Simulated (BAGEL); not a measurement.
# PH2F (phosphinous fluoride(8ci,9ci)): HF/6-31G(d) (density fitting with qzvpp-jkfit, spherical functions)

What is the vertical ionisation energy of PH2F (phosphinous fluoride(8ci,9ci)) at HF/6-31G* (density fitting with qzvpp-jkfit, spherical functions)? 

The calculation is run with BAGEL 1.2.2.

2 further runs of the same task are left out: 2 set aside as unsound or not needed. Runs told in other sessions of the task aren't counted.

### Step 1. The system as given

PH2F: 4 atoms, total charge 0, spin state singlet. SMILES: `FP`. The shape is that of a GFN2-xTB optimisation.

Bond lengths: F1–P2 1.632 Å, P2–H3 1.406 Å, P2–H4 1.406 Å. Angles: F1–P2–H3 93.5°, F1–P2–H4 93.5°, H3–P2–H4 91.6°.

### Step 2. The energy at HF/6-31G(d) (density fitting with qzvpp-jkfit, spherical functions)

Contents of input.json:

```json
{ "bagel" : [

{
  "title" : "molecule",
  "basis" : "6-31gs.json",
  "df_basis" : "qzvpp-jkfit",
  "angstrom" : "true",
  "geometry" : [
    { "atom" : "F", "xyz" : [       1.160540,       0.668850,      -0.222660 ] },
    { "atom" : "P", "xyz" : [      -0.072030,      -0.369080,      -0.479670 ] },
    { "atom" : "H", "xyz" : [      -1.053910,       0.574260,      -0.129560 ] },
    { "atom" : "H", "xyz" : [      -0.034600,      -0.874030,       0.831900 ] }
  ]
},

{
  "title" : "hf"
},

{
  "title" : "print",
  "file" : "orbitals.molden",
  "orbitals" : "true"
}

]}
```

The basis set 6-31G* is read from a file made from the Basis Set Exchange's data (not shown).

The run is started by

```console
$ BAGEL_NUM_THREADS=1 BAGEL input.json > input.out
```

What it wrote:

```text
* using 1 threads per process

  ===============================================================
  ===============================================================

  *** Geometry ***

  { "atom" : "F", "xyz" : [      2.193103,      1.263943,     -0.420766 ] },
  { "atom" : "P", "xyz" : [     -0.136117,     -0.697460,     -0.906445 ] },
  { "atom" : "H", "xyz" : [     -1.991601,      1.085194,     -0.244833 ] },
  { "atom" : "H", "xyz" : [     -0.065385,     -1.651677,      1.572063 ] },

  Number of auxiliary basis functions:      241

  Since a DF basis is specified, we compute 2- and 3-index integrals:
    o Being stored without compression. Storage requirement is 0.002 GB

  Number of basis functions:       36
  Number of electrons      :       26

    * METHOD: MOLECULE                             0.05

  *** RHF ***

  === Nuclear Repulsion ===
    59.6290175423

      * DIIS with orbital gradients will be used.

  === RHF iteration (6-31gs.json) ===
      0       -441.21214037          0.02938617           0.01
      1       -441.27803476          0.01887708           0.01
      2       -441.31410154          0.00174097           0.01
      3       -441.31481350          0.00029751           0.01
      4       -441.31484709          0.00008521           0.01
      5       -441.31484999          0.00002618           0.01
      6       -441.31485029          0.00000741           0.01
      7       -441.31485031          0.00000120           0.01
      8       -441.31485031          0.00000028           0.01
      9       -441.31485031          0.00000007           0.01
     10       -441.31485031          0.00000003           0.01
     11       -441.31485031          0.00000001           0.01
    * SCF iteration converged.

    * Permanent dipole moment:
           (    0.635640,     0.377638,    -0.104864) a.u.

    * METHOD: HF                                   0.11

    * METHOD: PRINT                                0.00

  ===============================================================
```

It took 0.28 s on 1 thread of Arm Neoverse V1, shared host.

### Step 3. The doublet cation at the same level

Contents of calc.json:

```json
{ "bagel": [

{
  "title": "molecule",
  "basis": "6-31gs.json",
  "df_basis": "qzvpp-jkfit",
  "angstrom": true,
  "geometry": [
    { "atom": "F", "xyz": [       1.160540,       0.668850,      -0.222660 ] },
    { "atom": "P", "xyz": [      -0.072030,      -0.369080,      -0.479670 ] },
    { "atom": "H", "xyz": [      -1.053910,       0.574260,      -0.129560 ] },
    { "atom": "H", "xyz": [      -0.034600,      -0.874030,       0.831900 ] }
  ]
},

{
  "title": "uhf",
  "charge": 1,
  "nopen": 1
},

{
  "title": "print",
  "file": "orbitals.molden",
  "orbitals": true
}

]}
```

The basis set 6-31G* is read from a file made from the Basis Set Exchange's data (not shown).

The run is started by

```console
$ BAGEL_NUM_THREADS=1 BAGEL calc.json > calc.out
```

What it wrote:

```text
* using 1 threads per process

  ===============================================================
  ===============================================================

  *** Geometry ***

  { "atom" : "F", "xyz" : [      2.193103,      1.263943,     -0.420766 ] },
  { "atom" : "P", "xyz" : [     -0.136117,     -0.697460,     -0.906445 ] },
  { "atom" : "H", "xyz" : [     -1.991601,      1.085194,     -0.244833 ] },
  { "atom" : "H", "xyz" : [     -0.065385,     -1.651677,      1.572063 ] },

  Number of auxiliary basis functions:      241

  Since a DF basis is specified, we compute 2- and 3-index integrals:
    o Being stored without compression. Storage requirement is 0.002 GB

  Number of basis functions:       36
  Number of electrons      :       26

    * METHOD: MOLECULE                             0.05

  *** Open-shell HF ***

  === Nuclear Repulsion ===
    59.6290175423

      * DIIS with orbital gradients will be used.

  === UHF iteration (6-31gs.json) ===
      0       -440.79966883          0.06546854           0.01
      1       -440.88676185          0.04788442           0.01
      2       -440.91901576          0.03308663           0.01
      3       -440.94674652          0.00191139           0.01
      4       -440.94722840          0.00072939           0.01
      5       -440.94732284          0.00031686           0.01
      6       -440.94734912          0.00007501           0.01
      7       -440.94735168          0.00002543           0.01
      8       -440.94735236          0.00001039           0.01
      9       -440.94735249          0.00000759           0.01
     10       -440.94735255          0.00000503           0.01
     11       -440.94735259          0.00000122           0.01
     12       -440.94735259          0.00000055           0.01
     13       -440.94735259          0.00000027           0.01
     14       -440.94735259          0.00000010           0.01
     15       -440.94735259          0.00000003           0.01
     16       -440.94735259          0.00000001           0.01
     17       -440.94735259          0.00000001           0.01
    * SCF iteration converged.

    * S^2 (UHF) is 0.7559

    * Permanent dipole moment:
           (    1.363838,     1.111024,     0.228006) a.u.

    * METHOD: UHF                                  0.23

    * METHOD: PRINT                                0.00

  ===============================================================
```

Run time: 0.4 s. Hardware: 1 thread of Arm Neoverse V1, shared host.

### Step 4. What came out

Level: HF/6-31G* (density fitting with qzvpp-jkfit, spherical functions).

| quantity | value |
| --- | --- |
| singlet PH2F: total energy | -441.31485 Eh |
| singlet PH2F: dipole moment | 1.90 D |
| singlet PH2F: HOMO energy | -10.97 eV |
| singlet PH2F: LUMO energy | 3.10 eV |
| singlet PH2F: HOMO–LUMO gap | 14.07 eV |
| doublet cation: total energy | -440.94735 Eh |
| doublet cation: ⟨S²⟩ | 0.756 |
| vertical ionisation energy (to the doublet cation) | 10.000 eV |

**Reading.** Removing an electron at fixed nuclei costs 10.00 eV (231 kcal/mol). The negative HOMO energy of the first species, 10.97 eV, lies 0.97 eV above that difference.
